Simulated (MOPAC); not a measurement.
# C4H9F (2-fluorobutane) at AM1, part 2 of 2

MOPAC 23.2.5. The steps go on from the part before.

**3. The doublet cation: a geometry optimisation at AM1**

File mol.mop:

```
AM1 DISP DOUBLET GNORM=0.05 CHARGE=1 CYCLES=300 THREADS=1 AUX(PRECISION=6)
optimise of C4H9F

C -1.012303 1 0.785117 1 1.071442 1
C -0.312514 1 0.897864 1 -0.255921 1
C 0.899272 1 -0.040899 1 -0.342180 1
C 0.461613 1 -1.475463 1 -0.621574 1
F 1.779660 1 0.398330 1 -1.324134 1
H -1.883478 1 1.483655 1 1.104665 1
H -0.320490 1 1.046260 1 1.908938 1
H -1.388982 1 -0.253148 1 1.238400 1
H -1.022209 1 0.659080 1 -1.089690 1
H 0.040848 1 1.951516 1 -0.410639 1
H 1.453627 1 -0.011315 1 0.642602 1
H -0.068140 1 -1.536349 1 -1.601587 1
H -0.223976 1 -1.821823 1 0.186369 1
H 1.352781 1 -2.145806 1 -0.658728 1
```

On the command line:

```bash
$ mopac mol.mop
```

mol.out:

```text
MOPAC v23.2.5
AM1 CALCULATION RESULTS

 *  AM1        - The AM1 Hamiltonian to be used
 *  DOUBLET    - SPIN STATE DEFINED AS A DOUBLET
 *
 *
 *
 *                 CHARGE ON SYSTEM = +1
 *
 *
 *
 *  THREADS=1  - MULTI-THREADING NOT USED
 *  CYCLES=    - DO A MAXIMUM OF 300 STEPS
 *  GNORM      - EXIT WHEN GRADIENT NORM DROPS BELOW 0.050
 *  AUX        - OUTPUT AUXILIARY INFORMATION
 *  DISP       - PRINT DISPERSION AND HYDROGEN BOND ENERGIES
AM1 DISP DOUBLET GNORM=0.05 CHARGE=1 CYCLES=300 THREADS=1 AUX(PRECISION=6)
 optimise of C4H9F

   ATOM   CHEMICAL          X               Y               Z
  NUMBER   SYMBOL      (ANGSTROMS)     (ANGSTROMS)     (ANGSTROMS)

     1       C         -1.01230300  *   0.78511700  *   1.07144200  *
     2       C         -0.31251400  *   0.89786400  *  -0.25592100  *
     3       C          0.89927200  *  -0.04089900  *  -0.34218000  *
     4       C          0.46161300  *  -1.47546300  *  -0.62157400  *
     5       F          1.77966000  *   0.39833000  *  -1.32413400  *
     6       H         -1.88347800  *   1.48365500  *   1.10466500  *
     7       H         -0.32049000  *   1.04626000  *   1.90893800  *
     8       H         -1.38898200  *  -0.25314800  *   1.23840000  *
     9       H         -1.02220900  *   0.65908000  *  -1.08969000  *
    10       H          0.04084800  *   1.95151600  *  -0.41063900  *
    11       H          1.45362700  *  -0.01131500  *   0.64260200  *
    12       H         -0.06814000  *  -1.53634900  *  -1.60158700  *
    13       H         -0.22397600  *  -1.82182300  *   0.18636900  *
    14       H          1.35278100  *  -2.14580600  *  -0.65872800  *

          CARTESIAN COORDINATES

    NO.       ATOM           X           Y           Z

     1         C         -1.0123      0.7851      1.0714
     2         C         -0.3125      0.8979     -0.2559
     3         C          0.8993     -0.0409     -0.3422
     4         C          0.4616     -1.4755     -0.6216
     5         F          1.7797      0.3983     -1.3241
     6         H         -1.8835      1.4837      1.1047
     7         H         -0.3205      1.0463      1.9089
     8         H         -1.3890     -0.2531      1.2384
     9         H         -1.0222      0.6591     -1.0897
    10         H          0.0408      1.9515     -0.4106
    11         H          1.4536     -0.0113      0.6426
    12         H         -0.0681     -1.5363     -1.6016
    13         H         -0.2240     -1.8218      0.1864
    14         H          1.3528     -2.1458     -0.6587

           Empirical Formula: C4 H9 F  =    14 atoms

      MOLECULAR POINT GROUP   :   C1

 DOUBLET STATE CALCULATION

          UHF CALCULATION, NO. OF ALPHA ELECTRONS =   16
                           NO. OF BETA  ELECTRONS =   15

          Geometry optimization using EF

          DIAGONAL MATRIX USED AS START HESSIAN

 CYCLE:     1 TIME:   0.047 TIME LEFT:  2.00D  GRAD.:   149.908 HEAT:  177.6631
 CYCLE:     2 TIME:   0.008 TIME LEFT:  2.00D  GRAD.:    82.353 HEAT:  172.1076
 CYCLE:     3 TIME:   0.008 TIME LEFT:  2.00D  GRAD.:   117.137 HEAT:  171.3046
 CYCLE:     4 TIME:   0.000 TIME LEFT:  2.00D  GRAD.:    79.592 HEAT:  167.1759
 CYCLE:     5 TIME:   0.008 TIME LEFT:  2.00D  GRAD.:    55.867 HEAT:  164.8676
 CYCLE:     6 TIME:   0.000 TIME LEFT:  2.00D  GRAD.:    99.558 HEAT:  164.2185
 CYCLE:     7 TIME:   0.008 TIME LEFT:  2.00D  GRAD.:   108.374 HEAT:  163.9235
 CYCLE:     8 TIME:   0.000 TIME LEFT:  2.00D  GRAD.:    43.739 HEAT:  161.5259
 CYCLE:     9 TIME:   0.008 TIME LEFT:  2.00D  GRAD.:    58.658 HEAT:  161.4057
 CYCLE:    10 TIME:   0.000 TIME LEFT:  2.00D  GRAD.:    34.711 HEAT:  159.9044
 CYCLE:    11 TIME:   0.008 TIME LEFT:  2.00D  GRAD.:    40.805 HEAT:  159.7406
 CYCLE:    12 TIME:   0.000 TIME LEFT:  2.00D  GRAD.:    24.717 HEAT:  158.9537
 CYCLE:    13 TIME:   0.000 TIME LEFT:  2.00D  GRAD.:    27.864 HEAT:  158.8922
 CYCLE:    14 TIME:   0.008 TIME LEFT:  2.00D  GRAD.:    19.532 HEAT:  158.5681
 CYCLE:    15 TIME:   0.008 TIME LEFT:  2.00D  GRAD.:    16.203 HEAT:  158.4789
 CYCLE:    16 TIME:   0.000 TIME LEFT:  2.00D  GRAD.:     9.107 HEAT:  158.3506
 CYCLE:    17 TIME:   0.000 TIME LEFT:  2.00D  GRAD.:     7.073 HEAT:  158.2761
 CYCLE:    18 TIME:   0.008 TIME LEFT:  2.00D  GRAD.:     6.080 HEAT:  158.2329
 CYCLE:    19 TIME:   0.000 TIME LEFT:  2.00D  GRAD.:     5.772 HEAT:  158.2216
 CYCLE:    20 TIME:   0.008 TIME LEFT:  2.00D  GRAD.:     3.560 HEAT:  158.2007
 CYCLE:    21 TIME:   0.000 TIME LEFT:  2.00D  GRAD.:     3.257 HEAT:  158.1855
 CYCLE:    22 TIME:   0.000 TIME LEFT:  2.00D  GRAD.:     2.613 HEAT:  158.1693
 CYCLE:    23 TIME:   0.008 TIME LEFT:  2.00D  GRAD.:     2.039 HEAT:  158.1588
 CYCLE:    24 TIME:   0.000 TIME LEFT:  2.00D  GRAD.:     1.995 HEAT:  158.1527
 CYCLE:    25 TIME:   0.000 TIME LEFT:  2.00D  GRAD.:     2.599 HEAT:  158.1420
 CYCLE:    26 TIME:   0.008 TIME LEFT:  2.00D  GRAD.:     2.840 HEAT:  158.1323
 CYCLE:    27 TIME:   0.000 TIME LEFT:  2.00D  GRAD.:     2.730 HEAT:  158.1265
 CYCLE:    28 TIME:   0.008 TIME LEFT:  2.00D  GRAD.:     1.829 HEAT:  158.1199
 CYCLE:    29 TIME:   0.000 TIME LEFT:  2.00D  GRAD.:     1.669 HEAT:  158.1128
 CYCLE:    30 TIME:   0.000 TIME LEFT:  2.00D  GRAD.:     1.294 HEAT:  158.1099
 CYCLE:    31 TIME:   0.008 TIME LEFT:  2.00D  GRAD.:     1.098 HEAT:  158.1074
 CYCLE:    32 TIME:   0.000 TIME LEFT:  2.00D  GRAD.:     0.941 HEAT:  158.1061
 CYCLE:    33 TIME:   0.008 TIME LEFT:  2.00D  GRAD.:     0.985 HEAT:  158.1036
 CYCLE:    34 TIME:   0.000 TIME LEFT:  2.00D  GRAD.:     0.734 HEAT:  158.1024
 CYCLE:    35 TIME:   0.008 TIME LEFT:  2.00D  GRAD.:     0.822 HEAT:  158.1000
 CYCLE:    36 TIME:   0.000 TIME LEFT:  2.00D  GRAD.:     0.682 HEAT:  158.0982
 CYCLE:    37 TIME:   0.000 TIME LEFT:  2.00D  GRAD.:     0.855 HEAT:  158.0955
 CYCLE:    38 TIME:   0.008 TIME LEFT:  2.00D  GRAD.:     0.698 HEAT:  158.0944
 CYCLE:    39 TIME:   0.000 TIME LEFT:  2.00D  GRAD.:     1.117 HEAT:  158.0928
 CYCLE:    40 TIME:   0.008 TIME LEFT:  2.00D  GRAD.:     0.749 HEAT:  158.0910
 CYCLE:    41 TIME:   0.000 TIME LEFT:  2.00D  GRAD.:     0.627 HEAT:  158.0893
 CYCLE:    42 TIME:   0.008 TIME LEFT:  2.00D  GRAD.:     0.900 HEAT:  158.0860
 CYCLE:    43 TIME:   0.000 TIME LEFT:  2.00D  GRAD.:     1.008 HEAT:  158.0840
 CYCLE:    44 TIME:   0.008 TIME LEFT:  2.00D  GRAD.:     2.192 HEAT:  158.0790
 CYCLE:    45 TIME:   0.000 TIME LEFT:  2.00D  GRAD.:     1.478 HEAT:  158.0748
 CYCLE:    46 TIME:   0.008 TIME LEFT:  2.00D  GRAD.:     1.047 HEAT:  158.0702
 CYCLE:    47 TIME:   0.000 TIME LEFT:  2.00D  GRAD.:     0.585 HEAT:  158.0653
 CYCLE:    48 TIME:   0.008 TIME LEFT:  2.00D  GRAD.:     1.563 HEAT:  158.0629
 CYCLE:    49 TIME:   0.000 TIME LEFT:  2.00D  GRAD.:     0.526 HEAT:  158.0617
 CYCLE:    50 TIME:   0.008 TIME LEFT:  2.00D  GRAD.:     0.423 HEAT:  158.0610
 CYCLE:    51 TIME:   0.000 TIME LEFT:  2.00D  GRAD.:     1.103 HEAT:  158.0631
 CYCLE:    52 TIME:   0.000 TIME LEFT:  2.00D  GRAD.:     0.562 HEAT:  158.0598
 CYCLE:    53 TIME:   0.008 TIME LEFT:  2.00D  GRAD.:     0.534 HEAT:  158.0597
 CYCLE:    54 TIME:   0.000 TIME LEFT:  2.00D  GRAD.:     0.473 HEAT:  158.0590
 CYCLE:    55 TIME:   0.008 TIME LEFT:  2.00D  GRAD.:     0.773 HEAT:  158.0578
 CYCLE:    56 TIME:   0.000 TIME LEFT:  2.00D  GRAD.:     0.477 HEAT:  158.0565
 CYCLE:    57 TIME:   0.008 TIME LEFT:  2.00D  GRAD.:     1.326 HEAT:  158.0538
 CYCLE:    58 TIME:   0.000 TIME LEFT:  2.00D  GRAD.:     0.766 HEAT:  158.0531
 CYCLE:    59 TIME:   0.008 TIME LEFT:  2.00D  GRAD.:     0.357 HEAT:  158.0523
 CYCLE:    60 TIME:   0.000 TIME LEFT:  2.00D  GRAD.:     0.494 HEAT:  158.0517
 CYCLE:    61 TIME:   0.008 TIME LEFT:  2.00D  GRAD.:     0.518 HEAT:  158.0510
 CYCLE:    62 TIME:   0.000 TIME LEFT:  2.00D  GRAD.:     0.396 HEAT:  158.0505
 CYCLE:    63 TIME:   0.000 TIME LEFT:  2.00D  GRAD.:     0.250 HEAT:  158.0499
 CYCLE:    64 TIME:   0.008 TIME LEFT:  2.00D  GRAD.:     0.232 HEAT:  158.0496
 CYCLE:    65 TIME:   0.000 TIME LEFT:  2.00D  GRAD.:     0.647 HEAT:  158.0506
 CYCLE:    66 TIME:   0.008 TIME LEFT:  2.00D  GRAD.:     0.280 HEAT:  158.0488
 CYCLE:    67 TIME:   0.000 TIME LEFT:  2.00D  GRAD.:     0.261 HEAT:  158.0487
 CYCLE:    68 TIME:   0.008 TIME LEFT:  2.00D  GRAD.:     0.319 HEAT:  158.0484
 CYCLE:    69 TIME:   0.000 TIME LEFT:  2.00D  GRAD.:     0.307 HEAT:  158.0482
 CYCLE:    70 TIME:   0.008 TIME LEFT:  2.00D  GRAD.:     0.462 HEAT:  158.0490
 CYCLE:    71 TIME:   0.000 TIME LEFT:  2.00D  GRAD.:     0.277 HEAT:  158.0472
 CYCLE:    72 TIME:   0.008 TIME LEFT:  2.00D  GRAD.:     0.305 HEAT:  158.0465
 CYCLE:    73 TIME:   0.000 TIME LEFT:  2.00D  GRAD.:     0.453 HEAT:  158.0442
 CYCLE:    74 TIME:   0.000 TIME LEFT:  2.00D  GRAD.:     0.380 HEAT:  158.0427
 CYCLE:    75 TIME:   0.008 TIME LEFT:  2.00D  GRAD.:     0.777 HEAT:  158.0410
 CYCLE:    76 TIME:   0.000 TIME LEFT:  2.00D  GRAD.:     0.365 HEAT:  158.0400
 CYCLE:    77 TIME:   0.008 TIME LEFT:  2.00D  GRAD.:     0.275 HEAT:  158.0398
 CYCLE:    78 TIME:   0.000 TIME LEFT:  2.00D  GRAD.:     0.255 HEAT:  158.0395
 CYCLE:    79 TIME:   0.008 TIME LEFT:  2.00D  GRAD.:     0.257 HEAT:  158.0394
 CYCLE:    80 TIME:   0.000 TIME LEFT:  2.00D  GRAD.:     0.170 HEAT:  158.0394
 CYCLE:    81 TIME:   0.008 TIME LEFT:  2.00D  GRAD.:     0.096 HEAT:  158.0394
 CYCLE:    82 TIME:   0.000 TIME LEFT:  2.00D  GRAD.:     0.425 HEAT:  158.0396
 CYCLE:    83 TIME:   0.000 TIME LEFT:  2.00D  GRAD.:     0.174 HEAT:  158.0394
 CYCLE:    84 TIME:   0.008 TIME LEFT:  2.00D  GRAD.:     1.414 HEAT:  158.0421
 CYCLE:    85 TIME:   0.000 TIME LEFT:  2.00D  GRAD.:     0.077 HEAT:  158.0393
 CYCLE:    86 TIME:   0.008 TIME LEFT:  2.00D  GRAD.:     0.063 HEAT:  158.0394
 CYCLE:    87 TIME:   0.000 TIME LEFT:  2.00D  GRAD.:     0.041 HEAT:  158.0394

     GRADIENT =  0.04113 IS LESS THAN CUTOFF =  0.05000

 -------------------------------------------------------------------------------
 AM1 DISP DOUBLET GNORM=0.05 CHARGE=1 CYCLES=300 THREADS=1 AUX(PRECISION=6)
 optimise of C4H9F

     GEOMETRY OPTIMISED USING EIGENVECTOR FOLLOWING (EF).
     SCF FIELD WAS ACHIEVED

                              AM1 CALCULATION

          FINAL HEAT OF FORMATION =        158.03935 KCAL/MOL =     661.23666 KJ/MOL

          TOTAL ENERGY            =     -25644.79794 KCAL/MOL = ELECTRONIC ENERGY + CORE-CORE REPULSION
          ENERGY OF ATOMS         =      25802.83729 KCAL/MOL
                              SUM =        158.03935 KCAL/MOL
          DISPERSION ENERGY       =          0.00000 KCAL/MOL
                              SUM =        158.03935 KCAL/MOL = FINAL HEAT OF FORMATION

          TOTAL ENERGY            =      -1112.06369 EV
          ELECTRONIC ENERGY       =      -3648.47552 EV
          CORE-CORE REPULSION     =       2536.41183 EV
          COSMO AREA              =        126.08 SQUARE ANGSTROMS
          COSMO VOLUME            =        114.77 CUBIC ANGSTROMS

          GRADIENT NORM           =          0.04113          =       0.01099 PER ATOM
          IONIZATION POTENTIAL    =         15.088189 EV
          ALPHA SOMO LUMO (EV)    =        -15.088 -6.712
          BETA  SOMO LUMO (EV)    =        -17.447 -7.409
          NO. OF ALPHA ELECTRONS  =         16
          NO. OF BETA  ELECTRONS  =         15
          MOLECULAR WEIGHT        =         76.1135         POINT GROUP:  C1

          MOLECULAR DIMENSIONS (Angstroms)

            Atom       Atom       Distance
            H    14    H     6     5.42571
            H     8    F     5     3.41145
            H     7    H    12     2.97420

          SCF CALCULATIONS        =         93

          WALL-CLOCK TIME         =      0.359 SECONDS
          COMPUTATION TIME        =      0.235 SECONDS

   ATOM   CHEMICAL          X               Y               Z
  NUMBER   SYMBOL      (ANGSTROMS)     (ANGSTROMS)     (ANGSTROMS)

     1       C         -1.04630180  *   0.89337950  *   1.14764984  *
     2       C         -0.59512447  *   1.04295754  *  -0.22088688  *
     3       C          1.15166608  *  -0.25323709  *  -0.37431811  *
     4       C          0.51756509  *  -1.53761935  *  -0.72757828  *
     5       F          1.82399719  *   0.41302380  *  -1.29326509  *
     6       H         -1.97749355  *   1.53460455  *   1.26331175  *
     7       H         -0.30662787  *   1.26594152  *   1.90285728  *
     8       H         -1.34805220  *  -0.15565867  *   1.40189689  *
     9       H         -1.11783143  *   0.50358229  *  -1.03040701  *
    10       H         -0.01215104  *   1.93780835  *  -0.50594287  *
    11       H          1.41728309  *  -0.01420368  *   0.68188556  *
    12       H          0.13498101  *  -1.55758898  *  -1.78052822  *
    13       H         -0.31152806  *  -1.78216328  *  -0.01598086  *
    14       H          1.29743161  *  -2.35107527  *  -0.63792056  *

                             CARTESIAN COORDINATES

   1    C       -1.046301798     0.893379499     1.147649844
   2    C       -0.595124473     1.042957543    -0.220886880
   3    C        1.151666077    -0.253237085    -0.374318107
   4    C        0.517565087    -1.537619346    -0.727578278
   5    F        1.823997194     0.413023798    -1.293265093
   6    H       -1.977493553     1.534604546     1.263311752
   7    H       -0.306627869     1.265941525     1.902857281
   8    H       -1.348052198    -0.155658670     1.401896890
   9    H       -1.117831428     0.503582286    -1.030407012
  10    H       -0.012151037     1.937808351    -0.505942869
  11    H        1.417283089    -0.014203683     0.681885563
  12    H        0.134981005    -1.557588982    -1.780528221
  13    H       -0.311528063    -1.782163282    -0.015980860
  14    H        1.297431606    -2.351075269    -0.637920561

           Empirical Formula: C4 H9 F  =    14 atoms

      MOLECULAR POINT GROUP   :   C1

          ALPHA EIGENVALUES
 -56.88673 -40.02394 -37.24913 -29.58994 -28.46633 -23.83397 -22.80337 -22.33568
 -21.20340 -19.59821 -19.39188 -18.86657 -18.60321 -18.17463 -17.50654 -15.08819
  -6.71203  -2.95926  -2.01805  -1.78296  -1.66130  -1.55295  -1.20250  -0.98298
  -0.83553  -0.61602  -0.42194  -0.28024  -0.08719

           BETA EIGENVALUES
 -56.46106 -39.57170 -36.99888 -29.15870 -28.02433 -23.69622 -22.18400 -21.96355
 -21.06905 -19.40038 -18.94526 -18.70070 -18.42243 -18.08267 -17.44663  -7.40894
  -4.86640  -2.65979  -1.85602  -1.52905  -1.44107  -1.38658  -0.98987  -0.91134
  -0.72902  -0.52584  -0.36023  -0.26024  -0.05531

              NET ATOMIC CHARGES AND DIPOLE CONTRIBUTIONS

  ATOM NO.   TYPE          CHARGE      No. of ELECS.   s-Pop       p-Pop
    1          C          -0.291595        4.2916     1.22584     3.06576
    2          C          -0.027676        4.0277     1.31682     2.71086
    3          C           0.165779        3.8342     1.29703     2.53719
    4          C          -0.298832        4.2988     1.23498     3.06386
    5          F          -0.009658        7.0097     1.90744     5.10221
    6          H           0.192960        0.8070     0.80704
    7          H           0.139609        0.8604     0.86039
    8          H           0.136250        0.8638     0.86375
    9          H           0.156572        0.8434     0.84343
   10          H           0.161663        0.8383     0.83834
   11          H           0.189889        0.8101     0.81011
   12          H           0.154106        0.8459     0.84589
   13          H           0.146462        0.8535     0.85354
   14          H           0.184471        0.8155     0.81553
 DIPOLE           X         Y         Z       TOTAL
 POINT-CHG.    -1.880    -0.420     1.754     2.605
 HYBRID         0.113     0.160    -0.130     0.235
 SUM           -1.767    -0.260     1.624     2.414

          ATOMIC ORBITAL ELECTRON POPULATIONS

     Atom    s        px        py        pz
    1  C   1.22584   1.05974   1.07395   0.93207
    2  C   1.31682   0.79888   0.89856   1.01341
    3  C   1.29703   0.75239   0.85548   0.92932
    4  C   1.23498   1.05475   0.92081   1.08830
    5  F   1.90744   1.69605   1.74514   1.66102
    6  H   0.80704
    7  H   0.86039
    8  H   0.86375
    9  H   0.84343
   10  H   0.83834
   11  H   0.81011
   12  H   0.84589
   13  H   0.85354
   14  H   0.81553

                    (SZ)    =    0.500000
                    (S**2)  =    0.755456

          ATOMIC ORBITAL SPIN POPULATIONS

    Atom   Total    s     px     py     pz
         Atomic
    1  C -0.0255 -0.004  0.001 -0.003 -0.020
    2  C  0.5063  0.025  0.272  0.185  0.024
    3  C  0.3446  0.017  0.200  0.115  0.013
    4  C -0.0123 -0.002 -0.008 -0.000 -0.003
    5  F  0.0996  0.002  0.080  0.021 -0.004
    6  H  0.0545  0.055
    7  H  0.0085  0.008
    8  H  0.0097  0.010
    9  H -0.0154 -0.015
   10  H -0.0157 -0.016
   11  H  0.0017  0.002
   12  H  0.0046  0.005
   13  H  0.0034  0.003
   14  H  0.0358  0.036

 *                    *
 * JOB ENDED NORMALLY *
 *                    *

 TOTAL JOB TIME:             0.37 SECONDS

 == MOPAC DONE ==
```

It took 0.39 s on 1 thread of Arm Neoverse V2, shared host.

The path in brief:

```
step  energy from the first frame kept (eV)  largest force (eV/Å)
   0                                 0.0000                4.8763
   4                                -0.5549                1.5712
   8                                -0.7050                1.6044
  12                                -0.8140                0.5644
  16                                -0.8407                0.1236
  20                                -0.8446                0.0761
  24                                -0.8465                0.0498
  28                                -0.8478                0.0334
  32                                -0.8482                0.0173
  36                                -0.8485                0.0181
  40                                -0.8488                0.0141
  44                                -0.8494                0.0285
  48                                -0.8500                0.0096
  52                                -0.8501                0.0089
  56                                -0.8503                0.0281
  60                                -0.8505                0.0113
  64                                -0.8505                0.0116
  68                                -0.8506                0.0055
  72                                -0.8508                0.0105
  76                                -0.8509                0.0063
  80                                -0.8510                0.0020
  84                                -0.8510                0.0016
  86                                -0.8510                0.0011
```

After the run. Bond lengths: C1–C2 1.449 Å, C3–C4 1.475 Å, C3–F5 1.319 Å, C1–H6 1.137 Å, C1–H7 1.121 Å, C1–H8 1.121 Å, C2–H9 1.104 Å, C2–H10 1.105 Å, C3–H11 1.115 Å, C4–H12 1.120 Å, C4–H13 1.120 Å, C4–H14 1.130 Å. Some angles: C4–C3–F5 119.5°, C1–C2–H9 119.6°, C1–C2–H10 119.4°, C2–C1–H6 107.0°, C2–C1–H7 113.4°, C2–C1–H8 113.3°, C3–C4–H12 112.8°, C3–C4–H13 110.9°, C3–C4–H14 108.1°, C4–C3–H11 121.1°. A long bond or contact: C2–C3 2.181 Å.

**4. What came out**

What follows sums up all 2 parts.

At AM1:

| quantity | value |
| --- | --- |
| run 1, AM1: total energy at the end | -41.24068 Eh |
| run 1, AM1: dipole moment | 1.78 D |
| run 1, AM1: HOMO energy | -11.37 eV |
| run 1, AM1: LUMO energy | 3.37 eV |
| run 1, AM1: HOMO–LUMO gap | 14.74 eV |
| run 1, AM1: heat of formation | -76.1 kcal/mol |
| doublet cation: total energy at the end | -40.86759 Eh |
| doublet cation: HOMO energy (over α and β) | -15.09 eV |
| doublet cation: LUMO energy (over α and β) | -7.41 eV |
| doublet cation: heat of formation | 158.0 kcal/mol |
| doublet cation: ⟨S²⟩ | 0.755 |
| adiabatic ionisation energy (to the doublet cation, no zero-point term) | 10.153 eV |

**Reading.** The adiabatic ionisation energy (to the doublet cation, no zero-point term) is 10.15 eV (980 kJ/mol). The second species lost a bond as it relaxed, so this leads to another structure. The optimisation (run 1, AM1) took 78 steps and changed the energy by -0.243 eV. The optimisation (doublet cation) took 86 steps and changed the energy by -0.851 eV.
